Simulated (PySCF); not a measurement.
Gas-phase reaction: 2 CH3SiH + 4 CH3CF3 → 2 (CH3)2SiF2 + 2 CF4 + C4H8 (1-butene)

Energies from PySCF, thermal terms from the rigid-rotor harmonic-oscillator model, ideal gas at 1 bar. S°(298 K) at PBE0/def2-TZVP differs from the NASA 1993 table for C4H8 (1-butene) (-15 J/mol/K); whether the harmonic model or the table's entry is off was not settled. † marks an energy on the PBE0/def2-TZVP geometry and frequencies; other levels use their own. MP2 freezes the core. All species are closed-shell singlets. B3LYP is the form with VWN-RPA correlation. CH3SiH: computed as isolated molecules; such fragments, hydroxides, amides, oligomers or adducts are transient or little studied in the gas. MP2 isn't extrapolated to the basis-set limit; its ΔH°(298 K) is -1044.6 kJ in def2-SVP and -1164.6 kJ in def2-TZVPP. The harmonic model lacks anharmonicity and excited electronic states, which grow with temperature; levels with a mode under 35 cm⁻¹ are left out. Internal rotation in CH3SiH, CH3CF3, (CH3)2SiF2, C4H8 (1-butene) is treated as a harmonic vibration of one conformer, which makes the entropy rough.

ΔH° and ΔS° at 298 K: B3LYP/def2-TZVP† -1063 kJ, -175 J/K; MP2/def2-TZVPP† -1165 kJ, -175 J/K; PBE/def2-SVP -941 kJ, -173 J/K.

With the heat capacities included, give log10 K (1 bar) at 500, 1200, 1400, 2000, 2500 K from B3LYP/def2-TZVP†, MP2/def2-TZVPP†, PBE/def2-SVP.


```tsv
T (K)	B3LYP/def2-TZVP†	MP2/def2-TZVPP†	PBE/def2-SVP
500	101.9	112.5	89.3
1200	37.4	41.8	32.2
1400	30.8	34.6	26.4
2000	19.1	21.8	16.1
2500	13.7	15.8	11.3
```
